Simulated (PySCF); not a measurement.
HOMO energy and vertical ionisation energy

ωB97X-D3(BJ)/ma-def2-TZVP single points (PySCF) on relaxed neutral molecules. The ionisation energy is the difference of two SCF energies at the neutral's structure.

```csv
molecule,−ε(HOMO) / eV,vertical ionisation energy / eV
`CNNC` (C2H8N2),8.96,8.87
`NC1CC1` (C3H7N),9.07,?
"methylhydrazine, `CNN` (CH6N2)",9.11,9.20
"2-methylaziridine, `C[C@@H]1CN1` (C3H7N)",9.55,9.51
`N=CC1CC1` (C4H7N),10.13,10.02
"fumaronitrile, `N#C/C=C/C#N` (C4H2N2)",11.17,11.14
```

Problem. Fit a straight line to the complete rows and predict the ionisation energy of cyclopropylamine, `NC1CC1` (C3H7N).

Solution. IE = 0.136 + 0.9824·(−ε) (5 points, rms 0.07 eV, correlation 0.996). At 9.07 this gives 9.05 eV; the calculation itself gave 9.06 eV, so the fit is off by 0.01.

(cyclopropylamine) Hardware: 1 thread of Arm Neoverse V1, shared with other jobs. Command: `OMP_NUM_THREADS=1 python redox_run.py task.json out`. Structures, frequencies and single points: 9.3 min.
